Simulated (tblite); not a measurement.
Species: nitrosyl chloride, ClNO.
SMILES: `O=NCl`

All values are computed: GFN2-xTB (tblite) harmonic vibrations without scaling, gas phase. The method is semi-empirical: single wavenumbers can be off by several per cent or more.

Harmonic wavenumbers (cm⁻¹): 440.8, 650.8, 1711.7.

A = 92863, B = 6456, C = 6036 MHz; mass 64.967 u (most abundant isotopes); point group Cs, symmetry number 1.

Problem. Zero-point energy?

Solution. Half the sum of the wavenumbers: 1402 cm⁻¹ = 16.77 kJ/mol.

Problem. What is S at 298.15 K and 1 bar for an ideal gas of classical rigid rotors and harmonic oscillators?

Solution. Translation 160.91, rotation 92.10, vibration 5.02: S = 258.0 J/(mol K).

Problem. And Cp and H(298.15 K) − H(0)?

Solution. Cp = 43.06 J/(mol K), of which vibrations give 9.80 (their classical limit is 3 R = 24.9); H(298.15 K) − H(0) = 10.99 kJ/mol without the zero-point energy, 1.07 from vibrations.

Problem. Which modes carry the vibrational entropy at 298.15 K?

Solution. 440.8 cm⁻¹: 3.45; 650.8 cm⁻¹: 1.55; 1711.7 cm⁻¹: 0.02 J/(mol K).

Problem. How do the functions run with temperature in this model?

Solution. 
```tsv
T (K)	S (J/(mol K))	Cp (J/(mol K))	H − H(0) (kJ/mol)	G − H(0) (kJ/mol)	ln q(vib)
50	193.6	33.3	1.66	-8.02	0.00
100	216.8	33.9	3.34	-18.34	0.00
373.15	267.9	45.4	14.31	-85.68	0.29
500	281.7	48.3	20.26	-120.57	0.50
750	302.0	52.0	32.84	-193.67	0.94
1000	317.3	54.2	46.14	-271.16	1.34
```

q(vib) and H(0) count from the zero-point level.
